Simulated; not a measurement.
A set of related cells and their volume per atom.

Cell A: acetic acid, CH3COOH (P-1), 16 atoms in the cell; this is a structure built by hand that this text hasn't matched to a measured one, k-point mesh 10×8×4 on the run's own vectors.
```xyz
16
Lattice="4.0345 -0.0063 -0.0069 0.6837 4.0701 -0.0772 0.3021 0.0159 9.2308" Properties=species:S:1:pos:R:3 pbc="T T T"
C      3.3362     1.0492     3.1413
C      3.6497     0.5718     1.7506
O      3.1667     1.1147     0.7550
O      1.1254     3.6159     1.6444
H      0.2277     1.3685     3.6456
H      2.6371     1.8877     3.0911
H      2.9061     0.2276     3.7270
H      1.2938     3.3513     0.6656
C      1.6842     3.0305     6.0055
C      1.3707     3.5078     7.3962
O      1.8537     2.9650     8.3918
O      3.8950     0.4637     7.5023
H      4.7926     2.7111     5.5012
H      2.3832     2.1919     6.0557
H      2.1142     3.8520     5.4198
H      3.7265     0.7283     8.4811
```

Cell B: acetic acid, CH3COOH (Pna2₁), 32 atoms in the cell, k-point mesh 8×6×3 on the run's own vectors.
```
CELL_PARAMETERS angstrom
      0.00000     3.95032     0.00000
      0.00000     0.00000     5.78461
     13.17672     0.00000     0.00000
ATOMIC_POSITIONS crystal
  C  0.61516 0.13063 0.58948
  C  0.70969 0.95052 0.66582
  O  0.62826 0.95590 0.75652
  O  0.89215 0.77946 0.62766
  H  0.46293 0.05134 0.52915
  H  0.47170 0.26935 0.62573
  H  0.84411 0.19926 0.55329
  H  0.96203 0.66355 0.68246
  C  0.38484 0.63063 0.41052
  C  0.29031 0.45052 0.33418
  O  0.37174 0.45590 0.24348
  O  0.10785 0.27946 0.37234
  H  0.53707 0.55134 0.47085
  H  0.52830 0.76935 0.37427
  H  0.15589 0.69926 0.44671
  H  0.03797 0.16355 0.31754
  C  0.88484 0.13063 0.08948
  C  0.79031 0.95052 0.16582
  O  0.87174 0.95590 0.25652
  O  0.60785 0.77946 0.12766
  H  0.03707 0.05134 0.02915
  H  0.02830 0.26935 0.12573
  H  0.65589 0.19926 0.05329
  H  0.53797 0.66355 0.18246
  C  0.11516 0.63063 0.91052
  C  0.20969 0.45052 0.83418
  O  0.12826 0.45590 0.74348
  O  0.39215 0.27946 0.87234
  H  0.96293 0.55134 0.97085
  H  0.97170 0.76935 0.87427
  H  0.34411 0.69926 0.94671
  H  0.46203 0.16355 0.81754
```

Plane-wave PAW calculations with the program, its default PAW set. Each column's cells are at rest at that level. Cells are local rest points, mostly with their start's symmetry. Larger cells are relaxed from a start prepared with the learned potential CHGNet, on a coarser mesh till forces fall under 0.03 eV/Å, which some starts already meet. The meshes named are those of the closing points.

Values (Å³):

| system | PBE+D3(BJ) | r2SCAN+D4 (own geometry) |
|---|---|---|
| A | 9.48 | 8.88 |
| B | 9.41 | 8.93 |

With PBE+D3(BJ) the value of A exceeds that of B by 0.07 Å³. With r2SCAN+D4 (own geometry) the value differs only slightly between the cells.
